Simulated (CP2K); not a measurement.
# MP2/def2-SVP run of C3H8O2 (2-methoxyethanol)

Aim: the energy change on altering one bond length of C3H8O2 (2-methoxyethanol) at MP2/def2-SVP, from 2 runs. 

Program for the calculation: CP2K 2026.2.

**1. Starting point**

C3H8O2: 13 atoms, total charge 0, spin state singlet. As SMILES, `COCCO`. The shape is that of a PBE0-D4/def2-TZVP optimisation. This is a higher conformer, about 14 kJ/mol above the lowest found by a separate search.

Bond lengths: C1–O2 1.400 Å, O2–C3 1.400 Å, C3–C4 1.514 Å, C4–O5 1.410 Å, C1–H6 1.090 Å, C1–H7 1.099 Å, C1–H8 1.099 Å, C3–H9 1.104 Å, C3–H10 1.100 Å, C4–H11 1.097 Å, C4–H12 1.092 Å, O5–H13 0.960 Å. Some angles: C1–O2–C3 112.6°, O2–C3–C4 108.4°, C3–C4–O5 111.7°, O2–C1–H6 107.6°, O2–C1–H7 111.5°, O2–C1–H8 111.5°, O2–C3–H9 110.5°, O2–C3–H10 111.2°, C4–C3–H9 109.9°, C4–C3–H10 109.6°.

**2. A single-point energy at MP2/def2-SVP**

Contents of molecule.xyz:

```xyz
13

C      1.500200     1.121600     0.970800
O      0.162300     0.848100     0.662000
C      0.024000    -0.208700    -0.245700
C     -1.449900    -0.403900    -0.532700
O     -1.668200    -1.449700    -1.452500
H      1.513200     1.951300     1.677800
H      1.992500     0.253600     1.431600
H      2.070300     1.406800     0.075800
H      0.451300    -1.136400     0.173800
H      0.558800     0.001400    -1.184200
H     -1.986600    -0.567200     0.410500
H     -1.854700     0.501700    -0.988300
H     -1.427800    -2.279900    -1.033700
```

Contents of gas.inp:

```
&global
  project_name gas
  run_type ENERGY
  print_level MEDIUM
&end global

&force_eval
  method QS
  &dft
    basis_set_file_name ./def2_svp.basis
    potential_file_name POTENTIAL
    charge 0
    multiplicity 1
    &qs
      method GAPW
      eps_default 1.0E-10
    &end qs
    &mgrid
      cutoff 280
      rel_cutoff 50
      ngrids 4
    &end mgrid
    &poisson
      periodic NONE
      poisson_solver MULTIPOLE
    &end poisson
    &scf
      scf_guess ATOMIC
      eps_scf 1.0E-07
      max_scf 80
      added_mos 5
      &diagonalization
        algorithm STANDARD
      &end diagonalization
      &mixing
        method DIRECT_P_MIXING
        alpha 0.4
      &end mixing
    &end scf
    &xc
      &xc_functional NONE
      &end xc_functional
      &hf
        fraction 1
        &screening
          eps_schwarz 1.0E-10
          screen_on_initial_p F
        &end screening
        &interaction_potential
          potential_type COULOMB
        &end interaction_potential
        &memory
          max_memory 1050
        &end memory
      &end hf
      &wf_correlation
        &mp2
          method DIRECT_CANONICAL
        &end mp2
        memory 900
      &end wf_correlation
    &end xc
    &print
      &moments
        periodic F
        reference COM
        max_moment 1
      &end moments
      &mo ON
        energies T
        occupation_numbers T
        ndigits 6
        &each
          qs_scf 0
        &end each
        add_last NUMERIC
      &end mo
      &lowdin ON
      &end lowdin
      &hirshfeld OFF
      &end hirshfeld
      &mo_molden ON
        ndigits 8
      &end mo_molden
    &end print
  &end dft
  &subsys
    &cell
      abc [angstrom] 11.1 11.2 10.1
      periodic NONE
    &end cell
    &topology
      coord_file_name molecule.xyz
      coord_file_format XYZ
      &center_coordinates
      &end center_coordinates
    &end topology
    &kind C
      basis_set def2-SVP
      potential ALL
      lebedev_grid 194
      radial_grid 100
    &end kind
    &kind O
      basis_set def2-SVP
      potential ALL
      lebedev_grid 194
      radial_grid 100
    &end kind
    &kind H
      basis_set def2-SVP
      potential ALL
      lebedev_grid 194
      radial_grid 100
    &end kind
  &end subsys
&end force_eval
```

Command:

```bash
$ OMP_NUM_THREADS=1 cp2k.psmp -i gas.inp > gas.out 2>&1
```

Standard output, shortened:

```text
CP2K| version string:                                       CP2K version 2026.2
[...]
 GLOBAL| Method name                                                        CP2K
[...]
 GLOBAL| Run type                                                         ENERGY
[...]
 DFT| Spin restricted Kohn-Sham (RKS) calculation                            RKS
 DFT| Multiplicity                                                             1
[...]
 DFT| Charge                                                                   0
[...]
 QS| Method:                                                                GAPW
[...]
 QS| Density cutoff [a.u.]:                                                140.0
[...]
 QS| Relative density cutoff [a.u.]:                                        25.0
[...]
                             - Atoms:                                         13
[...]
                             - Spherical basis functions:                    110
[...]
 Number of electrons:                                                         42
[...]
     1 P_Mix/Diag. 0.40E+00    4.4     0.44343144      -269.3743186843 -2.69E+02
[...]
    16 DIIS/Diag.  0.27E-06    0.7     0.00000009      -267.7544617152 -2.27E-13
  *** SCF run converged in    16 steps ***
[...]
  Overlap energy of the core charge distribution:               0.00000527475247
  Self energy of the core charge distribution:               -244.44227198384587
  Core Hamiltonian energy:                                    -30.62702987455065
  Hartree energy:                                              81.98025201694510
  Exchange-correlation energy:                                  0.00000000000000
  Hartree-Fock Exchange energy:                               -34.90865784034386
[...]
                     Mulliken Population Analysis
 #  Atom  Element  Kind  Atomic population                           Net charge
       1     C        1          5.761758                              0.238242
       2     O        2          8.587783                             -0.587783
       3     C        1          5.772351                              0.227649
       4     C        1          5.734365                              0.265635
       5     O        2          8.461309                             -0.461309
       6     H        3          0.959844                              0.040156
       7     H        3          0.989713                              0.010287
       8     H        3          0.986744                              0.013256
       9     H        3          1.007803                             -0.007803
      10     H        3          0.982121                              0.017879
      11     H        3          0.976923                              0.023077
      12     H        3          0.965647                              0.034353
[...]
  Dipole moment [Debye]
    X=  0.1865687E+01 Y= -0.8432976E+00 Z=  0.1148339E+01  Total=      2.3474716
[...]
 ENERGY| Total FORCE_EVAL ( QS ) energy [hartree]           -268.563961050871058
[...]
```

It took 24 s on 1 thread of Arm Neoverse V1, shared host; peak memory 0.69 GiB.

**3. The distorted shape**

Contents of job.inp:

```
&GLOBAL
  PROJECT job
  RUN_TYPE ENERGY
  PRINT_LEVEL MEDIUM
&END GLOBAL

&FORCE_EVAL
  METHOD QS
  &DFT
    BASIS_SET_FILE_NAME ./def2_svp.basis
    POTENTIAL_FILE_NAME POTENTIAL
    &QS
      METHOD GAPW
      EPS_DEFAULT 1.0E-10
    &END QS
    # real-space grids
    &MGRID
      CUTOFF 280
      REL_CUTOFF 50
      NGRIDS 4
    &END MGRID
    # cluster boundary conditions
    &POISSON
      PERIODIC NONE
      POISSON_SOLVER MULTIPOLE
    &END POISSON
    &SCF
      SCF_GUESS ATOMIC
      EPS_SCF 1.0E-06
      MAX_SCF 40
      &OT
        MINIMIZER DIIS
        PRECONDITIONER FULL_ALL
      &END OT
      &OUTER_SCF
        EPS_SCF 1.0E-06
        MAX_SCF 10
      &END OUTER_SCF
    &END SCF
    &XC
      &XC_FUNCTIONAL NONE
      &END XC_FUNCTIONAL
      # exact exchange
      &HF
        FRACTION 1
        &SCREENING
          EPS_SCHWARZ 1.0E-10
        &END SCREENING
        &MEMORY
          MAX_MEMORY 1050
        &END MEMORY
      &END HF
      # correlation from orbitals
      &WF_CORRELATION
        &MP2
          METHOD DIRECT_CANONICAL
        &END MP2
        MEMORY 900
      &END WF_CORRELATION
    &END XC
    # extra output
    &PRINT
      &MOMENTS
        PERIODIC F
        REFERENCE COM
        MAX_MOMENT 1
      &END MOMENTS
      &MO_CUBES
        NLUMO 1
        NHOMO -1
        WRITE_CUBE F
      &END MO_CUBES
      &LOWDIN ON
      &END LOWDIN
      &HIRSHFELD OFF
      &END HIRSHFELD
    &END PRINT
  &END DFT
  &SUBSYS
    &CELL
      ABC 11.1 11.8 10.6
      PERIODIC NONE
    &END CELL
    &COORD
      SCALED T
      C    0.63449761   0.63136339   0.60236458
      O    0.51396608   0.60818542   0.57323250
      C    0.49527716   0.47384847   0.44478637
      C    0.36249338   0.45730610   0.41771090
      O    0.34282671   0.36867898   0.33093731
      H    0.63566878   0.70167695   0.66906269
      H    0.67884896   0.55780407   0.64583627
      H    0.68585797   0.65553288   0.51793061
      H    0.53377266   0.39522983   0.48436184
      H    0.54345734   0.49165356   0.35624863
      H    0.31414203   0.44346712   0.50669203
      H    0.32602491   0.53405186   0.37472976
      H    0.36448437   0.29832305   0.37044675
    &END COORD
    &KIND C
      BASIS_SET def2-SVP
      POTENTIAL ALL
      LEBEDEV_GRID 194
      RADIAL_GRID 100
    &END KIND
    &KIND O
      BASIS_SET def2-SVP
      POTENTIAL ALL
      LEBEDEV_GRID 194
      RADIAL_GRID 100
    &END KIND
    &KIND H
      BASIS_SET def2-SVP
      POTENTIAL ALL
      LEBEDEV_GRID 194
      RADIAL_GRID 100
    &END KIND
  &END SUBSYS
&END FORCE_EVAL
```

Command:

```bash
$ OMP_NUM_THREADS=1 cp2k.psmp job.inp > job.out
```

Standard output, shortened:

```text
CP2K| version string:                                       CP2K version 2026.2
[...]
 GLOBAL| Method name                                                        CP2K
[...]
 GLOBAL| Run type                                                         ENERGY
[...]
 DFT| Spin restricted Kohn-Sham (RKS) calculation                            RKS
 DFT| Multiplicity                                                             1
[...]
 DFT| Charge                                                                   0
[...]
 QS| Method:                                                                GAPW
[...]
 QS| Density cutoff [a.u.]:                                                140.0
[...]
 QS| Relative density cutoff [a.u.]:                                        25.0
[...]
                             - Atoms:                                         13
[...]
                             - Spherical basis functions:                    110
[...]
 Number of electrons:                                                         42
[...]
     1 OT DIIS     0.15E+00    4.1     0.26191749      -250.1367517477 -2.50E+02
[...]
     6 OT DIIS     0.15E+00    0.7     0.00000084      -267.6268724152 -1.61E-09
  *** SCF run converged in     6 steps ***
[...]
  Overlap energy of the core charge distribution:               0.00000526343301
  Self energy of the core charge distribution:               -244.44227198384587
  Core Hamiltonian energy:                                    -31.25658138941703
  Hartree energy:                                              82.58040905575811
  Exchange-correlation energy:                                  0.00000000000000
  Hartree-Fock Exchange energy:                               -34.68106422244200
[...]
  Dipole moment [Debye]
    X=  0.1257517E+01 Y= -0.2558878E+01 Z= -0.3060105E+00  Total=      2.8675512
[...]
 HOMO - LUMO gap [eV] :   12.721654
[...]
 ENERGY| Total FORCE_EVAL ( QS ) energy [hartree]           -268.459598502144161
[...]
```

Wall time 44 s (1 thread of Arm Neoverse V1, shared host); peak memory 0.69 GiB.

**4. Summary of results**

Level: MP2/def2-SVP.

```
                                                                quantity          value
                                               first shape: total energy  -268.56396 Eh
    first shape: dipole moment (of the density that the program reports)         2.35 D
                        first shape: HOMO energy (Hartree–Fock orbitals)      -11.64 eV
                        first shape: LUMO energy (Hartree–Fock orbitals)        4.67 eV
                      first shape: HOMO–LUMO gap (Hartree–Fock orbitals)       16.31 eV
                                         first shape: correlation energy     -809.5 mEh
                                           distorted shape: total energy  -268.45960 Eh
distorted shape: dipole moment (of the density that the program reports)         2.87 D
                    distorted shape: HOMO energy (Hartree–Fock orbitals)      -10.47 eV
                    distorted shape: LUMO energy (Hartree–Fock orbitals)        2.25 eV
                  distorted shape: HOMO–LUMO gap (Hartree–Fock orbitals)       12.72 eV
                                     distorted shape: correlation energy     -832.7 mEh
       energy change with the O2–C3 bond stretched from 1.400 to 2.100 Å       2.840 eV
```

In words: With the O2–C3 bond stretched from 1.400 to 2.100 Å the energy rises by 2.84 eV (274 kJ/mol). The first shape isn't relaxed at this level, so the change isn't measured from a minimum.
